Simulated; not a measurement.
Geometry (Å), basis def2-TZVP:
```xyz
4

N      0.01194     0.00844     0.28309
H     -0.59530    -0.75229    -0.08446
H     -0.36717     0.89531    -0.04374
H      0.92652    -0.10121    -0.13595
```

Output of a run of the program:

```
WARN dft: RAYON_NUM_THREADS=1 ignored (pool sized by the plan → 1); use --threads N
Functional definition: B3LYP
integrals: 0.00 GiB planned
287 factors; their error is unknown
mean field: 0.10 GiB planned
mean field evaluation 1: about -1531.3813 eV, gradient 2.3e1 eV
mean field evaluation 2: about -1530.9390 eV, gradient 2.5e1 eV
mean field evaluation 4: about -1533.3159 eV, gradient 4.4e-1 eV
mean field evaluation 8: about -1533.3094 eV, gradient 5.8e-3 eV
mean field -1533.30942382 eV, -56.3480820111 hartree, gradient 6.9e-5 eV, S^2 2.001860; 0 other end points of the search recorded, 0 dependent functions left out
the calculation of the forces begins
reference -1533.30961818 eV, -56.3480891534 hartree; 6, 4 occupied and 43, 45 virtual orbitals, 287 factors
relax step   1: F+E_penalty+E_count = -1533.34259096 eV  Δ(F+E_penalty+E_count) = +0.000e0 eV  max|allowed force component| = 2.594e0 eV/Å  Δτ_max = 0.0000 Å  (25 SCF iters, accepted)
these checks for a lower state are left out or cut short: starts, cluster_reference, orbital_swaps, neighbouring_geometries, increment
integrals: 0.00 GiB planned
287 factors; their error is unknown
mean field: 0.10 GiB planned
mean field evaluation 16: about -1534.0898 eV, gradient 1.5e-3 eV
mean field -1534.08205085 eV, -56.3764755305 hartree, gradient 8.5e-6 eV, S^2 2.001925; 0 other end points of the search recorded, 0 dependent functions left out
the calculation of the forces begins
reference -1534.08226706 eV, -56.3764834761 hartree; 6, 4 occupied and 43, 45 virtual orbitals, 287 factors
relax step   2: F+E_penalty+E_count = -1534.11508682 eV  Δ(F+E_penalty+E_count) = -7.725e-1 eV  max|allowed force component| = 1.753e0 eV/Å  Δτ_max = 0.1262 Å  (34 SCF iters, accepted)
these checks for a lower state are left out or cut short: starts, cluster_reference, orbital_swaps, neighbouring_geometries, increment
integrals: 0.00 GiB planned
287 factors; their error is unknown
mean field: 0.10 GiB planned
mean field -1534.31872317 eV, -56.3851730779 hartree, gradient 7.0e-6 eV, S^2 2.001943; 0 other end points of the search recorded, 0 dependent functions left out
the calculation of the forces begins
reference -1534.31895112 eV, -56.3851814551 hartree; 6, 4 occupied and 43, 45 virtual orbitals, 287 factors
relax step   3: F+E_penalty+E_count = -1534.35168929 eV  Δ(F+E_penalty+E_count) = -2.366e-1 eV  max|allowed force component| = 2.512e-2 eV/Å  Δτ_max = 0.1518 Å  (33 SCF iters, accepted)
these checks for a lower state are left out or cut short: starts, cluster_reference, orbital_swaps, neighbouring_geometries, increment
integrals: 0.00 GiB planned
287 factors; their error is unknown
mean field: 0.10 GiB planned
mean field evaluation 32: about -1534.3186 eV, gradient 2.0e-1 eV
mean field -1534.31872680 eV, -56.3851732112 hartree, gradient 7.2e-6 eV, S^2 2.001942; 0 other end points of the search recorded, 0 dependent functions left out
the calculation of the forces begins
reference -1534.31895480 eV, -56.3851815903 hartree; 6, 4 occupied and 43, 45 virtual orbitals, 287 factors
relax step   4: F+E_penalty+E_count = -1534.35169264 eV  Δ(F+E_penalty+E_count) = -3.343e-6 eV  max|allowed force component| = 1.641e-2 eV/Å  Δτ_max = 0.0014 Å  (31 SCF iters, accepted)
these checks for a lower state are left out or cut short: starts, cluster_reference, orbital_swaps, neighbouring_geometries, increment
integrals: 0.00 GiB planned
287 factors; their error is unknown
mean field: 0.10 GiB planned
mean field -1534.31878667 eV, -56.3851754115 hartree, gradient 6.9e-6 eV, S^2 2.001941; 0 other end points of the search recorded, 0 dependent functions left out
the calculation of the forces begins
reference -1534.31901477 eV, -56.3851837939 hartree; 6, 4 occupied and 43, 45 virtual orbitals, 287 factors
relax step   5: F+E_penalty+E_count = -1534.35175218 eV  Δ(F+E_penalty+E_count) = -5.955e-5 eV  max|allowed force component| = 9.063e-4 eV/Å  Δτ_max = 0.0052 Å  (28 SCF iters, accepted)
integrals: 0.00 GiB planned
287 factors; their error is unknown
mean field: 0.10 GiB planned
mean field -1534.31878667 eV, -56.3851754115 hartree, gradient 4.4e-5 eV, S^2 2.001941; 1 other end points of the search recorded, 0 dependent functions left out
the calculation of the forces begins
reference -1534.31901477 eV, -56.3851837939 hartree; 6, 4 occupied and 43, 45 virtual orbitals, 287 factors
Total energy: -1534.35198028 eV, -56.3863952541 hartree
Atom 0 at    -0.006088     0.012494     0.004743 Å, force     0.000226    -0.000158    -0.000096 eV/Å
Atom 1 at    -0.675401    -0.862043     0.009581 Å, force     0.000499     0.000906     0.000031 eV/Å
Atom 2 at    -0.426651     1.028547     0.056195 Å, force    -0.000238    -0.000538     0.000021 eV/Å
Atom 3 at     1.084124    -0.128747    -0.051579 Å, force    -0.000486    -0.000210     0.000043 eV/Å
Dipole moment:     0.000615     0.000556    -0.000012 e Å
```

Q: Write an input that produces this run.

A: Several could match; the one computed here: 
Input:
```yaml
crystal:
  periodic: [false, false, false]
  atoms:
    - {symbol: N, position_ang: [0.01193718, 0.00844283, 0.28308792]}
    - {symbol: H, position_ang: [-0.59530301, -0.75229275, -0.08445673]}
    - {symbol: H, position_ang: [-0.36717129, 0.89531421, -0.04374348]}
    - {symbol: H, position_ang: [0.92652126, -0.10121452, -0.13594760]}
basis:
  gaussian:
    orbitals: def2-TZVP
hamiltonian:
  xc: b3lyp
  dispersion: d3bj
magnetization: {spin_polarized: true, initial_magnetization: 2}
relax: {f_tol: 0.002, max_steps: 150}
```
